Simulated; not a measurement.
Input file:

```yaml
crystal:
  periodic: [false, false, false]
  atoms:
    - {symbol: Li, position_ang: [0.000000, 0.000000, 0.000000]}
    - {symbol: Mg, position_ang: [0.000000, 0.000000, 3.158000]}
basis:
  gaussian: {orbitals: aug-cc-pVTZ}
total_charge: -1
magnetization: {spin_polarized: false, initial_magnetization: 2}
correlation: {active_space: {ras: {orbitals: [1, 2, 87], electrons: 4, max_holes: 2, max_particles: 2}, fixed_orbitals: true}}
```

```sh
$ dft run in.yaml --threads 1 --pin off --events-out ev --progress --plain --max-ram 2393MiB
```

Output:

```
511 factors; integrals over basis functions are off by at most 7.4e-4 eV
mean field evaluation 1: about -5632.7006 eV, gradient 5.3e0 eV
mean field evaluation 2: about -5632.6936 eV, gradient 5.3e0 eV
mean field evaluation 4: about -5633.8012 eV, gradient 5.3e-1 eV
mean field evaluation 8: about -5633.8642 eV, gradient 4.2e-1 eV
mean field evaluation 16: about -5633.9495 eV, gradient 1.5e-2 eV
mean field evaluation 32: about -5633.8501 eV, gradient 3.4e-4 eV
mean field evaluation 64: about -5632.9207 eV, gradient 2.5e0 eV
mean field evaluation 96: about -5633.9494 eV, gradient 4.8e-2 eV
mean field evaluation 128: about -5633.9489 eV, gradient 1.7e-1 eV
mean field evaluation 160: about -5633.9453 eV, gradient 2.1e-1 eV
mean field evaluation 192: about -5633.7904 eV, gradient 5.4e-1 eV
mean field evaluation 224: about -5633.9495 eV, gradient 6.9e-4 eV
mean field -5633.94953583 eV, -207.0438266134 hartree, gradient 3.0e-6 eV, S^2 2.000000; 15 other end points of the search recorded, 0 dependent functions left out
reference -5633.94953583 eV, -207.0438266134 hartree; 9, 7 occupied and 87, 89 virtual orbitals, 511 factors
state -5635.28909249 eV, -207.0930544130 hartree
Total energy: -5635.28909249 eV, -207.0930544130 hartree
```

Natural occupations: 1.8714 0.9859 0.9708 0.0417 0.0417 0.0225 0.0172 0.0111 0.0111 0.0099 0.0034 0.0029 0.0029 0.0016 0.0009 0.0009 0.0006 0.0004 0.0004 0.0004 0.0004 0.0003 0.0002 0.0002.

Ran on 1 thread of Arm Neoverse V2, shared host: 5.5 s wall, 0.32 GiB peak host memory.
